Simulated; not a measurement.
**C5H9+: energies up the ladder**

The task, for C5H9+: energies up the ladder. Charge +1.

Method: the levels named in each step.

## (1) The system as given

Bond lengths: C1–C2 1.366 Å, C2–C3 1.492 Å, C2–C4 1.411 Å, C4–C5 1.435 Å, C1–H6 1.080 Å, C1–H7 1.080 Å, C3–H8 1.092 Å, C3–H9 1.085 Å, C3–H10 1.087 Å, C4–H11 1.085 Å, C5–H12 1.113 Å, C5–H13 1.085 Å, C5–H14 1.086 Å. Angles (14 of 21 angles, heavy atoms first): C1–C2–C3 121.9°, C1–C2–C4 117.6°, C3–C2–C4 120.5°, C2–C4–C5 124.1°, C2–C1–H6 121.3°, C2–C1–H7 122.2°, C2–C3–H8 110.7°, C2–C3–H9 111.1°, C2–C3–H10 110.7°, C2–C4–H11 117.3°, C5–C4–H11 118.6°, C4–C5–H12 109.5°, C4–C5–H13 110.9°, C4–C5–H14 113.8°.

Coordinates:

```xyz
14

C    -1.2058    1.3426    0.4347
C    -0.4725    0.2335    0.1204
C    -1.0954   -1.1166    0.0022
C     0.9121    0.4035   -0.0909
C     1.8128   -0.6628   -0.4248
H    -2.2700    1.2816    0.6085
H    -0.7587    2.3216    0.5236
H    -0.9377   -1.5285   -0.9962
H    -2.1642   -1.0711    0.1858
H    -0.6555   -1.8067    0.7173
H     1.3108    1.4083    0.0076
H     1.7463   -1.4616    0.3481
H     1.4734   -1.1926   -1.3092
H     2.8433   -0.3429   -0.5466
```

## (2) A rough first relaxation, PBE-D4/def2-SVP

The input, input.yaml:

```yaml
crystal:
  periodic: [false, false, false]
  atoms:
    - { symbol: C, position_ang: [-1.20581, 1.34257, 0.43473] }
    - { symbol: C, position_ang: [-0.4725, 0.23351, 0.12042] }
    - { symbol: C, position_ang: [-1.09536, -1.11659, 0.00225] }
    - { symbol: C, position_ang: [0.91206, 0.4035, -0.09086] }
    - { symbol: C, position_ang: [1.8128, -0.66276, -0.42475] }
    - { symbol: H, position_ang: [-2.27003, 1.28165, 0.60846] }
    - { symbol: H, position_ang: [-0.75866, 2.32161, 0.52356] }
    - { symbol: H, position_ang: [-0.93771, -1.52853, -0.99621] }
    - { symbol: H, position_ang: [-2.16419, -1.07106, 0.18577] }
    - { symbol: H, position_ang: [-0.6555, -1.80665, 0.71725] }
    - { symbol: H, position_ang: [1.31079, 1.40825, 0.00761] }
    - { symbol: H, position_ang: [1.74634, -1.46157, 0.34808] }
    - { symbol: H, position_ang: [1.47339, -1.19257, -1.30918] }
    - { symbol: H, position_ang: [2.84328, -0.34295, -0.54664] }
total_charge: 1
basis:
  gaussian: { orbitals: def2-SVP }
hamiltonian:
  xc: pbe
  dispersion: d4
relax:
  f_tol: 0.03
  max_steps: 200
```

The run is started by

```sh
> dft run input.yaml --threads 4 --pin off --max-ram 10240MiB --backend cpu --events-out ev --progress --plain --runs-dir out
```

The program printed:

```text
Warning: RAYON_NUM_THREADS=4 ignored (pool sized by the plan → 4); use --threads N
The last accepted step is kept in <dir> (removed where the run ends without a failure and the disk answers)
Engine: dft, x86_64-unknown-linux-gnu
Functional definition: PBE
  parameter kappa = 0.804
  parameter beta = 0.06672455060314922
  exchange = pbe_x(kappa = kappa, mu = beta*pi^2/3)
  correlation = pbe_c(beta = beta)
1312 factors; their error is unknown
mean field evaluation 1: about -5294.5025 eV, gradient 8.1e1 eV
mean field evaluation 2: about -5276.7261 eV, gradient 1.1e2 eV
mean field evaluation 4: about -5310.8282 eV, gradient 1.9e1 eV
mean field evaluation 8: about -5311.9134 eV, gradient 2.8e-1 eV
mean field evaluation 16: about -5311.8508 eV, gradient 2.0e-3 eV
mean field -5311.85079513 eV, -195.2069162192 hartree, gradient 3.0e-5 eV, S^2 0.000000; 0 other end points of the search recorded, 0 dependent functions left out
the calculation of the forces begins
reference -5311.85083272 eV, -195.2069176006 hartree; 19, 19 occupied and 96, 96 virtual orbitals, 1312 factors
relax step   1: F+E_penalty+E_count = -5312.07917954 eV  Δ(F+E_penalty+E_count) = +0.000e0 eV  max|allowed force component| = 9.075e-1 eV/Å  Δτ_max = 0.0000 Å  (30 SCF iters, accepted)
these checks for a lower state are left out or cut short: starts, cluster_reference, orbital_swaps, neighbouring_geometries, increment
1312 factors; their error is unknown
mean field -5311.95113228 eV, -195.2106035414 hartree, gradient 1.2e-5 eV, S^2 0.000000; 0 other end points of the search recorded, 0 dependent functions left out
the calculation of the forces begins
reference -5311.95117018 eV, -195.2106049344 hartree; 19, 19 occupied and 96, 96 virtual orbitals, 1312 factors
relax step   2: F+E_penalty+E_count = -5312.17771934 eV  Δ(F+E_penalty+E_count) = -9.854e-2 eV  max|allowed force component| = 2.853e-1 eV/Å  Δτ_max = 0.0399 Å  (32 SCF iters, accepted)
these checks for a lower state are left out or cut short: starts, cluster_reference, orbital_swaps, neighbouring_geometries, increment
1312 factors; their error is unknown
mean field evaluation 32: about -5311.9612 eV, gradient 1.9e-3 eV
mean field -5311.96121109 eV, -195.2109739309 hartree, gradient 2.6e-5 eV, S^2 0.000000; 0 other end points of the search recorded, 0 dependent functions left out
the calculation of the forces begins
reference -5311.96124914 eV, -195.2109753292 hartree; 19, 19 occupied and 96, 96 virtual orbitals, 1312 factors
relax step   3: F+E_penalty+E_count = -5312.18705694 eV  Δ(F+E_penalty+E_count) = -9.338e-3 eV  max|allowed force component| = 4.652e-2 eV/Å  Δτ_max = 0.0259 Å  (32 SCF iters, accepted)
these checks for a lower state are left out or cut short: starts, cluster_reference, orbital_swaps, neighbouring_geometries, increment
1312 factors; their error is unknown
mean field -5311.96087328 eV, -195.2109615166 hartree, gradient 2.7e-5 eV, S^2 0.000000; 0 other end points of the search recorded, 0 dependent functions left out
the calculation of the forces begins
reference -5311.96091131 eV, -195.2109629141 hartree; 19, 19 occupied and 96, 96 virtual orbitals, 1312 factors
relax step   4: F+E_penalty+E_count = -5312.18674797 eV  Δ(F+E_penalty+E_count) = +3.090e-4 eV  max|allowed force component| = 6.160e-2 eV/Å  Δτ_max = 0.0316 Å  (32 SCF iters, rejected (line search))
these checks for a lower state are left out or cut short: starts, cluster_reference, orbital_swaps, neighbouring_geometries, increment
1312 factors; their error is unknown
mean field -5311.96128460 eV, -195.2109766324 hartree, gradient 2.5e-5 eV, S^2 0.000000; 0 other end points of the search recorded, 0 dependent functions left out
the calculation of the forces begins
reference -5311.96132266 eV, -195.2109780310 hartree; 19, 19 occupied and 96, 96 virtual orbitals, 1312 factors
relax step   5: F+E_penalty+E_count = -5312.18709886 eV  Δ(F+E_penalty+E_count) = -4.193e-5 eV  max|allowed force component| = 6.278e-2 eV/Å  Δτ_max = 0.0090 Å  (33 SCF iters, accepted)
these checks for a lower state are left out or cut short: starts, cluster_reference, orbital_swaps, neighbouring_geometries, increment
1312 factors; their error is unknown
mean field -5311.96196557 eV, -195.2110016575 hartree, gradient 1.2e-5 eV, S^2 0.000000; 0 other end points of the search recorded, 0 dependent functions left out
the calculation of the forces begins
reference -5311.96200363 eV, -195.2110030562 hartree; 19, 19 occupied and 96, 96 virtual orbitals, 1312 factors
relax step   6: F+E_penalty+E_count = -5312.18760022 eV  Δ(F+E_penalty+E_count) = -5.014e-4 eV  max|allowed force component| = 1.151e-1 eV/Å  Δτ_max = 0.0782 Å  (32 SCF iters, accepted)
these checks for a lower state are left out or cut short: starts, cluster_reference, orbital_swaps, neighbouring_geometries, increment
1312 factors; their error is unknown
mean field -5311.96066344 eV, -195.2109538052 hartree, gradient 1.3e-5 eV, S^2 0.000000; 0 other end points of the search recorded, 0 dependent functions left out
the calculation of the forces begins
reference -5311.96070147 eV, -195.2109552027 hartree; 19, 19 occupied and 96, 96 virtual orbitals, 1312 factors
relax step   7: F+E_penalty+E_count = -5312.18603927 eV  Δ(F+E_penalty+E_count) = +1.561e-3 eV  max|allowed force component| = 4.904e-1 eV/Å  Δτ_max = 0.1478 Å  (31 SCF iters, rejected (line search))
these checks for a lower state are left out or cut short: starts, cluster_reference, orbital_swaps, neighbouring_geometries, increment
1312 factors; their error is unknown
mean field evaluation 64: about -5312.0291 eV, gradient 2.3e-2 eV
mean field -5311.96385085 eV, -195.2110709403 hartree, gradient 1.2e-5 eV, S^2 0.000000; 0 other end points of the search recorded, 0 dependent functions left out
the calculation of the forces begins
reference -5311.96388885 eV, -195.2110723367 hartree; 19, 19 occupied and 96, 96 virtual orbitals, 1312 factors
relax step   8: F+E_penalty+E_count = -5312.18955350 eV  Δ(F+E_penalty+E_count) = -1.953e-3 eV  max|allowed force component| = 4.828e-2 eV/Å  Δτ_max = 0.0739 Å  (32 SCF iters, accepted)
these checks for a lower state are left out or cut short: starts, cluster_reference, orbital_swaps, neighbouring_geometries, increment
1312 factors; their error is unknown
mean field -5311.96495706 eV, -195.2111115929 hartree, gradient 2.5e-5 eV, S^2 0.000000; 0 other end points of the search recorded, 0 dependent functions left out
the calculation of the forces begins
reference -5311.96499504 eV, -195.2111129885 hartree; 19, 19 occupied and 96, 96 virtual orbitals, 1312 factors
relax step   9: F+E_penalty+E_count = -5312.19049737 eV  Δ(F+E_penalty+E_count) = -9.439e-4 eV  max|allowed force component| = 2.304e-1 eV/Å  Δτ_max = 0.0747 Å  (30 SCF iters, accepted)
these checks for a lower state are left out or cut short: starts, cluster_reference, orbital_swaps, neighbouring_geometries, increment
1312 factors; their error is unknown
mean field -5311.96606059 eV, -195.2111521468 hartree, gradient 1.2e-5 eV, S^2 0.000000; 0 other end points of the search recorded, 0 dependent functions left out
the calculation of the forces begins
reference -5311.96609855 eV, -195.2111535417 hartree; 19, 19 occupied and 96, 96 virtual orbitals, 1312 factors
relax step  10: F+E_penalty+E_count = -5312.19155202 eV  Δ(F+E_penalty+E_count) = -1.055e-3 eV  max|allowed force component| = 1.909e-1 eV/Å  Δτ_max = 0.0227 Å  (34 SCF iters, accepted)
these checks for a lower state are left out or cut short: starts, cluster_reference, orbital_swaps, neighbouring_geometries, increment
1312 factors; their error is unknown
mean field -5311.97013112 eV, -195.2113017359 hartree, gradient 1.3e-5 eV, S^2 0.000000; 0 other end points of the search recorded, 0 dependent functions left out
the calculation of the forces begins
reference -5311.97016912 eV, -195.2113031326 hartree; 19, 19 occupied and 96, 96 virtual orbitals, 1312 factors
relax step  11: F+E_penalty+E_count = -5312.19521520 eV  Δ(F+E_penalty+E_count) = -3.663e-3 eV  max|allowed force component| = 3.030e-1 eV/Å  Δτ_max = 0.1647 Å  (31 SCF iters, accepted)
these checks for a lower state are left out or cut short: starts, cluster_reference, orbital_swaps, neighbouring_geometries, increment
1312 factors; their error is unknown
mean field evaluation 96: about -5311.9683 eV, gradient 2.7e-5 eV
mean field -5311.96834987 eV, -195.2112362762 hartree, gradient 2.7e-5 eV, S^2 0.000000; 0 other end points of the search recorded, 0 dependent functions left out
the calculation of the forces begins
reference -5311.96838796 eV, -195.2112376759 hartree; 19, 19 occupied and 96, 96 virtual orbitals, 1312 factors
relax step  12: F+E_penalty+E_count = -5312.19328019 eV  Δ(F+E_penalty+E_count) = +1.935e-3 eV  max|allowed force component| = 3.398e-1 eV/Å  Δτ_max = 0.0702 Å  (30 SCF iters, rejected (line search))
these checks for a lower state are left out or cut short: starts, cluster_reference, orbital_swaps, neighbouring_geometries, increment
1312 factors; their error is unknown
mean field -5311.97512342 eV, -195.2114851998 hartree, gradient 1.2e-5 eV, S^2 0.000000; 0 other end points of the search recorded, 0 dependent functions left out
the calculation of the forces begins
reference -5311.97516144 eV, -195.2114865968 hartree; 19, 19 occupied and 96, 96 virtual orbitals, 1312 factors
relax step  13: F+E_penalty+E_count = -5312.20013305 eV  Δ(F+E_penalty+E_count) = -4.918e-3 eV  max|allowed force component| = 1.326e-1 eV/Å  Δτ_max = 0.0340 Å  (32 SCF iters, accepted)
these checks for a lower state are left out or cut short: starts, cluster_reference, orbital_swaps, neighbouring_geometries, increment
1312 factors; their error is unknown
mean field -5311.98107798 eV, -195.2117040256 hartree, gradient 1.3e-5 eV, S^2 0.000000; 0 other end points of the search recorded, 0 dependent functions left out
the calculation of the forces begins
reference -5311.98111609 eV, -195.2117054261 hartree; 19, 19 occupied and 96, 96 virtual orbitals, 1312 factors
relax step  14: F+E_penalty+E_count = -5312.20585051 eV  Δ(F+E_penalty+E_count) = -5.717e-3 eV  max|allowed force component| = 6.020e-2 eV/Å  Δτ_max = 0.1000 Å  (30 SCF iters, accepted)
these checks for a lower state are left out or cut short: starts, cluster_reference, orbital_swaps, neighbouring_geometries, increment
1312 factors; their error is unknown
mean field -5311.98462293 eV, -195.2118343003 hartree, gradient 1.3e-5 eV, S^2 0.000000; 0 other end points of the search recorded, 0 dependent functions left out
the calculation of the forces begins
reference -5311.98466114 eV, -195.2118357044 hartree; 19, 19 occupied and 96, 96 virtual orbitals, 1312 factors
relax step  15: F+E_penalty+E_count = -5312.20893289 eV  Δ(F+E_penalty+E_count) = -3.082e-3 eV  max|allowed force component| = 3.447e-1 eV/Å  Δτ_max = 0.1494 Å  (31 SCF iters, accepted)
these checks for a lower state are left out or cut short: starts, cluster_reference, orbital_swaps, neighbouring_geometries, increment
1312 factors; their error is unknown
mean field -5311.98904227 eV, -195.2119967079 hartree, gradient 1.3e-5 eV, S^2 0.000000; 0 other end points of the search recorded, 0 dependent functions left out
the calculation of the forces begins
reference -5311.98908048 eV, -195.2119981121 hartree; 19, 19 occupied and 96, 96 virtual orbitals, 1312 factors
relax step  16: F+E_penalty+E_count = -5312.21324685 eV  Δ(F+E_penalty+E_count) = -4.314e-3 eV  max|allowed force component| = 1.634e-1 eV/Å  Δτ_max = 0.0325 Å  (32 SCF iters, accepted)
these checks for a lower state are left out or cut short: starts, cluster_reference, orbital_swaps, neighbouring_geometries, increment
1312 factors; their error is unknown
mean field evaluation 128: about -5311.9882 eV, gradient 3.4e-1 eV
mean field -5311.98853159 eV, -195.2119779409 hartree, gradient 1.5e-5 eV, S^2 0.000000; 0 other end points of the search recorded, 0 dependent functions left out
the calculation of the forces begins
reference -5311.98857006 eV, -195.2119793546 hartree; 19, 19 occupied and 96, 96 virtual orbitals, 1312 factors
relax step  17: F+E_penalty+E_count = -5312.21221977 eV  Δ(F+E_penalty+E_count) = +1.027e-3 eV  max|allowed force component| = 1.734e-1 eV/Å  Δτ_max = 0.2000 Å  (29 SCF iters, rejected (line search))
these checks for a lower state are left out or cut short: starts, cluster_reference, orbital_swaps, neighbouring_geometries, increment
1312 factors; their error is unknown
mean field -5311.99345997 eV, -195.2121590554 hartree, gradient 1.3e-5 eV, S^2 0.000000; 0 other end points of the search recorded, 0 dependent functions left out
the calculation of the forces begins
reference -5311.99349828 eV, -195.2121604632 hartree; 19, 19 occupied and 96, 96 virtual orbitals, 1312 factors
relax step  18: F+E_penalty+E_count = -5312.21740417 eV  Δ(F+E_penalty+E_count) = -4.157e-3 eV  max|allowed force component| = 1.209e-1 eV/Å  Δτ_max = 0.0975 Å  (31 SCF iters, accepted)
these checks for a lower state are left out or cut short: starts, cluster_reference, orbital_swaps, neighbouring_geometries, increment
1312 factors; their error is unknown
mean field -5311.99424550 eV, -195.2121879231 hartree, gradient 1.2e-5 eV, S^2 0.000000; 0 other end points of the search recorded, 0 dependent functions left out
the calculation of the forces begins
reference -5311.99428398 eV, -195.2121893374 hartree; 19, 19 occupied and 96, 96 virtual orbitals, 1312 factors
relax step  19: F+E_penalty+E_count = -5312.21793555 eV  Δ(F+E_penalty+E_count) = -5.314e-4 eV  max|allowed force component| = 2.164e-1 eV/Å  Δτ_max = 0.0975 Å  (31 SCF iters, accepted)
these checks for a lower state are left out or cut short: starts, cluster_reference, orbital_swaps, neighbouring_geometries, increment
1312 factors; their error is unknown
mean field -5311.99575055 eV, -195.2122432327 hartree, gradient 1.3e-5 eV, S^2 0.000000; 0 other end points of the search recorded, 0 dependent functions left out
the calculation of the forces begins
reference -5311.99578903 eV, -195.2122446467 hartree; 19, 19 occupied and 96, 96 virtual orbitals, 1312 factors
relax step  20: F+E_penalty+E_count = -5312.21939904 eV  Δ(F+E_penalty+E_count) = -1.463e-3 eV  max|allowed force component| = 1.532e-1 eV/Å  Δτ_max = 0.0699 Å  (31 SCF iters, accepted)
these checks for a lower state are left out or cut short: starts, cluster_reference, orbital_swaps, neighbouring_geometries, increment
1312 factors; their error is unknown
mean field evaluation 160: about -5311.9987 eV, gradient 1.3e-5 eV
mean field -5311.99874212 eV, -195.2123531707 hartree, gradient 1.3e-5 eV, S^2 0.000000; 0 other end points of the search recorded, 0 dependent functions left out
the calculation of the forces begins
reference -5311.99878064 eV, -195.2123545864 hartree; 19, 19 occupied and 96, 96 virtual orbitals, 1312 factors
relax step  21: F+E_penalty+E_count = -5312.22225812 eV  Δ(F+E_penalty+E_count) = -2.859e-3 eV  max|allowed force component| = 1.092e-1 eV/Å  Δτ_max = 0.0724 Å  (31 SCF iters, accepted)
these checks for a lower state are left out or cut short: starts, cluster_reference, orbital_swaps, neighbouring_geometries, increment
1312 factors; their error is unknown
mean field -5311.99991043 eV, -195.2123961055 hartree, gradient 1.3e-5 eV, S^2 0.000000; 0 other end points of the search recorded, 0 dependent functions left out
the calculation of the forces begins
reference -5311.99994899 eV, -195.2123975225 hartree; 19, 19 occupied and 96, 96 virtual orbitals, 1312 factors
relax step  22: F+E_penalty+E_count = -5312.22343187 eV  Δ(F+E_penalty+E_count) = -1.174e-3 eV  max|allowed force component| = 1.694e-2 eV/Å  Δτ_max = 0.0373 Å  (32 SCF iters, accepted)
1312 factors; their error is unknown
mean field -5311.99991043 eV, -195.2123961055 hartree, gradient 1.8e-5 eV, S^2 0.000000; 1 other end points of the search recorded, 0 dependent functions left out
the calculation of the forces begins
reference -5311.99994899 eV, -195.2123975225 hartree; 19, 19 occupied and 96, 96 virtual orbitals, 1312 factors
Total energy: -5312.22347043 eV, -195.2206117840 hartree
Atom 0 at    -1.183948     1.345296     0.483411 Å, force    -0.002655    -0.007729    -0.006878 eV/Å
Atom 1 at    -0.515532     0.188775     0.108684 Å, force    -0.007694     0.003632     0.016936 eV/Å
Atom 2 at    -1.214259    -1.114925    -0.160696 Å, force    -0.003072     0.003818    -0.013904 eV/Å
Atom 3 at     0.894950     0.331087     0.003126 Å, force     0.007286     0.000283     0.005970 eV/Å
Atom 4 at     1.845420    -0.705648    -0.355800 Å, force    -0.001063     0.004670    -0.009481 eV/Å
Atom 5 at    -2.281099     1.364250     0.602672 Å, force     0.002947    -0.003355    -0.000200 eV/Å
Atom 6 at    -0.641419     2.286428     0.675255 Å, force     0.004243     0.003410    -0.001386 eV/Å
Atom 7 at    -1.040900    -1.448421    -1.204275 Å, force     0.002768    -0.004993    -0.002960 eV/Å
Atom 8 at    -2.305199    -1.026551    -0.009141 Å, force     0.000543     0.002236     0.002923 eV/Å
Atom 9 at    -0.838600    -1.914986     0.509091 Å, force     0.002540     0.002390     0.003112 eV/Å
Atom 10 at     1.312997     1.331872     0.224548 Å, force    -0.003374     0.002574     0.004218 eV/Å
Atom 11 at     2.574879    -0.815493     0.488791 Å, force     0.002468     0.001580     0.000420 eV/Å
Atom 12 at     1.414923    -1.686518    -0.618902 Å, force    -0.003071    -0.003728     0.002763 eV/Å
Atom 13 at     2.516689    -0.326755    -1.166274 Å, force    -0.001868    -0.004789    -0.001531 eV/Å
Dipole moment:     0.227932     0.279732     0.062417 e Å
```

Run time: 51 s. Hardware: 4 threads of Intel Xeon at 2.50GHz (Skylake/Cascade Lake), shared host; peak memory 0.17 GiB.

Relaxation path:

```csv
step,energy from step 1 (eV),largest force component (eV/Å)
1,0.0000,0.9075
2,-0.0985,0.2853
3,-0.1079,0.0465
4,-0.1076,0.0616
5,-0.1079,0.0628
6,-0.1084,0.1151
7,-0.1069,0.4904
8,-0.1104,0.0483
9,-0.1113,0.2304
10,-0.1124,0.1909
11,-0.1160,0.3030
12,-0.1141,0.3398
13,-0.1210,0.1326
14,-0.1267,0.0602
15,-0.1298,0.3447
16,-0.1341,0.1634
17,-0.1330,0.1734
18,-0.1382,0.1209
19,-0.1388,0.2164
20,-0.1402,0.1532
21,-0.1431,0.1092
22,-0.1443,0.0169
```

Step 1 is the start. Steps 4, 7, 12, 17 were tried and not accepted.

Before: Bond lengths: C1–C2 1.366 Å, C2–C3 1.492 Å, C2–C4 1.411 Å, C4–C5 1.435 Å, C1–H6 1.080 Å, C1–H7 1.080 Å, C3–H8 1.092 Å, C3–H9 1.085 Å, C3–H10 1.087 Å, C4–H11 1.085 Å, C5–H12 1.113 Å, C5–H13 1.085 Å, C5–H14 1.086 Å. Angles (14 of 21 angles, heavy atoms first): C1–C2–C3 121.9°, C1–C2–C4 117.6°, C3–C2–C4 120.5°, C2–C4–C5 124.1°, C2–C1–H6 121.3°, C2–C1–H7 122.2°, C2–C3–H8 110.7°, C2–C3–H9 111.1°, C2–C3–H10 110.7°, C2–C4–H11 117.3°, C5–C4–H11 118.6°, C4–C5–H12 109.5°, C4–C5–H13 110.9°, C4–C5–H14 113.8°.

After: Bond lengths: C1–C2 1.387 Å, C2–C3 1.503 Å, C2–C4 1.422 Å, C4–C5 1.452 Å, C1–H6 1.104 Å, C1–H7 1.103 Å, C3–H8 1.109 Å, C3–H9 1.105 Å, C3–H10 1.109 Å, C4–H11 1.107 Å, C5–H12 1.121 Å, C5–H13 1.103 Å, C5–H14 1.118 Å. Angles (14 of 21 angles, heavy atoms first): C1–C2–C3 123.2°, C1–C2–C4 114.5°, C3–C2–C4 122.3°, C2–C4–C5 126.6°, C2–C1–H6 121.5°, C2–C1–H7 121.4°, C2–C3–H8 110.9°, C2–C3–H9 111.4°, C2–C3–H10 111.1°, C2–C4–H11 116.8°, C5–C4–H11 116.6°, C4–C5–H12 108.0°, C4–C5–H13 116.0°, C4–C5–H14 109.3°.

[end of part 1 of 3]
